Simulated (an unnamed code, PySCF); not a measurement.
Dimer: H2O (SMILES O) (first 3 atoms) with CH5N (SMILES CN); geometry from B3LYP-D3(BJ)/def2-TZVP, rigid monomers moved along the line of their centres of mass till H2···N5 is 2.20 Å.
(charge 0, multiplicity 1):
```tsv
atom	x (Å)	y (Å)	z (Å)
O	0.0363	0.4871	0.4608
H	-0.3013	0.5275	1.3802
H	-0.5208	-0.1525	0.0081
C	0.3407	-0.4136	4.1085
N	-0.5941	0.5735	3.5570
H	1.3244	-0.2538	3.6676
H	0.0139	-1.4133	3.8212
H	0.4375	-0.3832	5.1996
H	-0.3142	1.5148	3.8073
H	-1.5286	0.4349	3.9227
```

Quantity: the interaction energy.

Monomers are frozen at their geometry in the pair; levels with a basis set take the counterpoise correction.

Frozen-core correlation. CBS: X⁻³ extrapolation of the correlation energy, Hartree–Fock from the larger set.

Programs: unnamed code (Gaussian basis) for Hartree–Fock, density functionals and correlated methods; PySCF for the dispersion terms. Values without a source in brackets are computed.

Costs are ratios of core time to PBE/def2-TZVPPD (roughly 5 s), for whole runs (searches for the state included, and forces where a run took them) on one shared machine, so rough; each difference counts from -27.2 kJ/mol (MP2/CBS(aug-cc-pVDZ, aug-cc-pVTZ) + ΔCCSD(T)/aug-cc-pVDZ, a level with limits of its own).

```
level                      basis functions  cost
-------------------------  ---------------  ----
PBE/def2-TZVPPD                        233    ×1
PBE-D3(BJ)/def2-TZVPPD                 233    ×1
MP2/aug-cc-pVTZ                        299    ×1
PBE0/def2-TZVPPD                       233    ×2
PBE0-D3(BJ)/def2-TZVPPD                233    ×2
r2SCAN/def2-TZVPPD                     233    ×2
r2SCAN-D3(BJ)/def2-TZVPPD              233    ×2
B3LYP/def2-TZVPPD                      233    ×2
B3LYP-D3(BJ)/def2-TZVPPD               233    ×2
wB97M-V/def2-TZVPPD                    233    ×3
wB97X-V/def2-TZVPPD                    233    ×4
CCSD(T)/aug-cc-pVDZ                    132    ×8
```

Each difference (kJ/mol): PBE/def2-TZVPPD -0.4; PBE-D3(BJ)/def2-TZVPPD -3.2; MP2/aug-cc-pVTZ 0.1; PBE0/def2-TZVPPD 0.3; PBE0-D3(BJ)/def2-TZVPPD -2.3; r2SCAN/def2-TZVPPD -0.5; r2SCAN-D3(BJ)/def2-TZVPPD -1.7; B3LYP/def2-TZVPPD 2.5; B3LYP-D3(BJ)/def2-TZVPPD -1.8; wB97M-V/def2-TZVPPD -0.4; wB97X-V/def2-TZVPPD -0.7; CCSD(T)/aug-cc-pVDZ 1.6.

The unnamed code is a program for electronic structure.
